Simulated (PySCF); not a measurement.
# doublet CHO2: levels of theory compared

Aim: a comparison of 6 runs (UM06-2X/STO-6G, UPBE/STO-6G, USVWN5/STO-6G, NEVPT2(3,3)/STO-6G, UCCSDT/STO-6G, FCI/STO-6G) of doublet CHO2. 

Program for the calculation: PySCF 2.14.0.

5 further runs of the same task are left out: 5 set aside as unsound or not needed.

### Step 1. The structure to begin with

CHO2 has 4 atoms, charge 0, and is taken as a doublet. SMILES of the parent species: `O=C[O-]`. The coordinates come from a PBE0-D4/def2-TZVPD relaxation. That shape belongs to the parent species and isn't relaxed for this state.

Bond lengths: O1–C2 1.246 Å, C2–O3 1.246 Å, C2–H4 1.139 Å. Angles: O1–C2–O3 130.4°, O1–C2–H4 114.8°, O3–C2–H4 114.8°.

### Step 2. The energy at UM06-2X/STO-6G (run 1)

geometry.xyz

```xyz
4
CHO2
O     -1.183780     0.021190     0.418310
C     -0.008510    -0.020630     0.007780
O      0.790720    -0.973690    -0.058790
H      0.401570     0.973130    -0.367300
```

run.py

```python
from pyscf import gto, dft

molecule = gto.Mole()
molecule.atom = 'geometry.xyz'
molecule.spin = 1
molecule.basis = 'sto-6g'
molecule.verbose = 4
molecule.max_memory = 1860
molecule.build()

calc0 = dft.UKS(molecule, xc='m06-2x')
calc0.grids.level = 5
calc0.conv_tol = 1e-10
calc0.kernel()
if not calc0.converged:
    calc0 = calc0.newton().run(calc0.mo_coeff, calc0.mo_occ)

etot = calc0.e_tot
print('Final energy', etot)
```

Run with:

```
$ OMP_NUM_THREADS=1 python run.py
```

Output:

```text
PySCF version 2.14.0

[INPUT] num. atoms = 4
[INPUT] num. electrons = 23
[INPUT] charge = 0
[INPUT] spin (= nelec alpha-beta = 2S) = 1
[INPUT] symmetry False subgroup None
[INPUT] Mole.unit = angstrom
[INPUT] Symbol           X                Y                Z      unit          X                Y                Z       unit  Magmom
[INPUT]  1 O     -1.183780000000   0.021190000000   0.418310000000 AA   -2.237019991738   0.040043296580   0.790491335167 Bohr   0.0
[INPUT]  2 C     -0.008510000000  -0.020630000000   0.007780000000 AA   -0.016081569320  -0.038985049950   0.014702069249 Bohr   0.0
[INPUT]  3 O      0.790720000000  -0.973690000000  -0.058790000000 AA    1.494244241216  -1.840007430228  -0.111096998863 Bohr   0.0
[INPUT]  4 H      0.401570000000   0.973130000000  -0.367300000000 AA    0.758857319842   1.838949183598  -0.694096405553 Bohr   0.0

nuclear repulsion = 62.7600278785357
number of shells = 10
number of NR pGTOs = 96
number of NR cGTOs = 16
basis = sto-6g
ecp = {}

[... 35 lines left out ...]
WARN: HOMO -0.285601121600435 >= LUMO -0.285601121600436
[... 58 lines left out ...]
converged SCF energy = -188.208127694544  <S^2> = 0.7569179  2S+1 = 2.006906
Final energy -188.20812769454446
```

Wall time 11 s (1 thread of AMD EPYC 7R43 (Zen 3), shared host); peak memory 0.2 GiB.

### Step 3. A single-point energy at UPBE/STO-6G (run 2)

job.py

```python
from pyscf import gto, dft

mol = gto.M(
    atom='''
O     -1.183780     0.021190     0.418310
C     -0.008510    -0.020630     0.007780
O      0.790720    -0.973690    -0.058790
H      0.401570     0.973130    -0.367300
''',
    basis='sto-6g',
    spin=1,
    max_memory=1860,
    verbose=3,
)

mf = dft.UKS(mol)
mf.xc = 'pbe'
mf.conv_tol = 1e-10
mf.grids.level = 5
mf.kernel()
if not mf.converged:
    mf = mf.newton().run(mf.mo_coeff, mf.mo_occ)

e_final = mf.e_tot
print(f'total energy: {e_final:.8f} hartree')
```

Run with:

```
$ OMP_NUM_THREADS=1 python job.py
```

Output:

```text
WARN: HOMO -0.117279890575913 >= LUMO -0.116552658644196

SCF not converged.
SCF energy = -188.113716643372 after 50 cycles  <S^2> = 0.75258148  2S+1 = 2.0025798
converged SCF energy = -188.113716700143  <S^2> = 0.75258148  2S+1 = 2.0025798
total energy: -188.11371670 hartree
```

Wall time 9.3 s (1 thread of AMD EPYC 7R43 (Zen 3), shared host); peak memory 0.38 GiB.

Runs 3 to 5 aren't shown in full; the table further down has their settings and results.

### Step 4. The energy at FCI/STO-6G (run 6)

job.py

```python
from pyscf import gto, scf, mcscf

mol = gto.Mole()
mol.atom = '''
O     -2.237020     0.040043     0.790491
C     -0.016082    -0.038985     0.014702
O      1.494244    -1.840007    -0.111097
H      0.758857     1.838949    -0.694096
'''
mol.spin = 1
mol.unit = 'bohr'
mol.verbose = 4
mol.charge = 0
mol.max_memory = 1860
mol.basis = 'sto-6g'
mol.build()

myscf = scf.ROHF(mol)
myscf.conv_tol = 1e-10
myscf.kernel()
if not myscf.converged:
    myscf = myscf.newton().run(myscf.mo_coeff, myscf.mo_occ)

cas = mcscf.CASCI(myscf, myscf.mo_coeff.shape[-1] - 3, (mol.nelec[0] - 3, mol.nelec[1] - 3))  # full CI above the frozen core
cas.fix_spin_(ss=0.75)
cas.kernel()
energy = cas.e_tot
print('Final energy', energy)
```

Run with:

```
$ OMP_NUM_THREADS=1 python job.py
```

Output:

```text
PySCF version 2.14.0

[INPUT] num. atoms = 4
[INPUT] num. electrons = 23
[INPUT] charge = 0
[INPUT] spin (= nelec alpha-beta = 2S) = 1
[INPUT] symmetry False subgroup None
[INPUT] Mole.unit = bohr
[INPUT] Symbol           X                Y                Z      unit          X                Y                Z       unit  Magmom
[INPUT]  1 O     -1.183780004372   0.021189843057   0.418309822637 AA   -2.237020000000   0.040043000000   0.790491000000 Bohr   0.0
[INPUT]  2 C     -0.008510227906  -0.020629973568   0.007779963355 AA   -0.016082000000  -0.038985000000   0.014702000000 Bohr   0.0
[INPUT]  3 O      0.790719872354  -0.973689772333  -0.058790000602 AA    1.494244000000  -1.840007000000  -0.111097000000 Bohr   0.0
[INPUT]  4 H      0.401569830747   0.973129902844  -0.367299785391 AA    0.758857000000   1.838949000000  -0.694096000000 Bohr   0.0

nuclear repulsion = 62.7600368084861
number of shells = 10
number of NR pGTOs = 96
number of NR cGTOs = 16
basis = sto-6g
ecp = {}

******** <class 'pyscf.scf.rohf.ROHF'> ********
method = ROHF
initial guess = minao
damping factor = 0
level_shift factor = 0
DIIS = <class 'pyscf.scf.diis.CDIIS'>
diis_start_cycle = 1
diis_space = 8
diis_damp = 0
SCF conv_tol = 1e-10
SCF conv_tol_grad = None
SCF max_cycles = 50
direct_scf = True
direct_scf_tol = 1e-13
num. doubly occ = 11  num. singly occ = 1
Set gradient conv threshold to 1e-05
init E= -187.830176326363
  HOMO = -0.282932458710012  LUMO = 0.167783287570776  gap/eV = 12.26460
cycle= 1 E= -187.111292795275  delta_E= 0.719  |g|= 0.734  |ddm|= 2.02
  HOMO = -0.140769072129387  LUMO = 0.231240995005662  gap/eV = 10.12291
cycle= 2 E= -187.253337950454  delta_E= -0.142  |g|= 0.409  |ddm|= 0.973
  HOMO = -0.182643332535609  LUMO = 0.270348031079181  gap/eV = 12.32652
cycle= 3 E= -187.304329104492  delta_E= -0.051  |g|= 0.026  |ddm|= 0.365
  HOMO = -0.177693644951817  LUMO = 0.276301889883545  gap/eV = 12.35385
cycle= 4 E= -187.305284677599  delta_E= -0.000956  |g|= 0.00538  |ddm|= 0.0693
  HOMO = -0.179124218144604  LUMO = 0.274638542597546  gap/eV = 12.34751
cycle= 5 E= -187.305327048555  delta_E= -4.24e-05  |g|= 0.0012  |ddm|= 0.0143
  HOMO = -0.178727984942605  LUMO = 0.275179754102652  gap/eV = 12.35146
cycle= 6 E= -187.305329685601  delta_E= -2.64e-06  |g|= 0.000351  |ddm|= 0.0037
  HOMO = -0.178776045213758  LUMO = 0.275138834395753  gap/eV = 12.35165
cycle= 7 E= -187.305329856904  delta_E= -1.71e-07  |g|= 0.000239  |ddm|= 0.000691
  HOMO = -0.178788069918582  LUMO = 0.275126820721564  gap/eV = 12.35165
cycle= 8 E= -187.305330322439  delta_E= -4.66e-07  |g|= 0.000803  |ddm|= 0.00151
  HOMO = -0.178802171638111  LUMO = 0.275115591185756  gap/eV = 12.35173
cycle= 9 E= -187.305329733129  delta_E= 5.89e-07  |g|= 0.000247  |ddm|= 0.0021
  HOMO = -0.178796617425316  LUMO = 0.275117510234569  gap/eV = 12.35163
cycle= 10 E= -187.305329694947  delta_E= 3.82e-08  |g|= 7.27e-06  |ddm|= 0.00076
  HOMO = -0.178798203459842  LUMO = 0.275117173099413  gap/eV = 12.35167
cycle= 11 E= -187.305329694982  delta_E= -3.46e-11  |g|= 1.64e-06  |ddm|= 1.5e-05
  HOMO = -0.178798226154137  LUMO = 0.275116721543753  gap/eV = 12.35165
Extra cycle  E= -187.305329694984  delta_E= -1.71e-12  |g|= 6.78e-07  |ddm|= 2.29e-06
converged SCF energy = -187.305329694984

******** <class 'pyscf.mcscf.casci.CASCI'> ********
CAS (9e+8e, 13o), ncore = 3, nvir = 0
natorb = False
canonicalization = True
sorting_mo_energy = False
******** <class 'pyscf.fci.addons.SpinPenaltyFCISolver'> ********
max. cycles = 200
conv_tol = 1e-08
davidson only = True
linear dependence = 1e-12
level shift = 0.001
max iter space = 12
nroots = 1
pspace_size = 400
spin = None
Density matrix diagonal elements [1.99218309 1.9917569  1.98123686 1.98567618 1.8723332  1.97988904
 1.00427727 1.98908042 1.98296777 0.12952177 0.03178047 0.03328934
 0.02600769]
CASCI converged
CASCI E = -187.552594401011  E(CI) = -70.9034211977328  S^2 = 0.7500000
Final energy -187.552594401011
```

Wall time 16 s (1 thread of AMD EPYC 7R43 (Zen 3), shared host); peak memory 0.32 GiB.

### Step 5. The series

| run | level | integration grid | active selection | energy (Eh) | dipole moment (D) of the reference | HOMO energy (eV) | LUMO energy (eV) | wall time |
| --- | --- | --- | --- | --- | --- | --- | --- | --- |
| 1 | UM06-2X/STO-6G | 5 | – | -188.208128 | 1.60 | -5.71 | -1.37 | 11 s |
| 2 | UPBE/STO-6G | 5 | – | -188.113717 | 1.36 | -3.37 | -3.28 | 9.3 s |
| 3 | USVWN5/STO-6G | 5 | – | -186.853635 | 1.43 | -3.40 | -3.37 | 6.6 s |
| 4 | NEVPT2(3,3)/STO-6G | – | mp2 natural orbitals | -187.528673 | 1.87 | – | – | 2.1 s |
| 5 | UCCSDT/STO-6G | – | – | -187.549145 | 1.86 | -6.51 | 2.24 | 5.4 s |
| 6 | FCI/STO-6G | – | – | -187.552594 | 1.87 | – | – | 16 s |

### Step 6. What came out

| quantity | value |
| --- | --- |
| run 6: total energy | -187.55259 Eh |
| run 6: dipole moment (Hartree–Fock density) | 1.87 D |
| run 6: correlation energy (3 core orbitals frozen) | -247.3 mEh |

**Reading.** Against full CI in this basis: UCCSDT +3.4 mEh. Over runs 1, 2, 3 the dipole moment (its size) runs from 1.36 D (UPBE/STO-6G) to 1.60 D (UM06-2X/STO-6G). Totals of different functionals can't be ranked against each other. In runs 1, 2, 3, 4, 5, 6 the basis is minimal, so the values are rough. All runs together took 50 s, the longest 16 s.
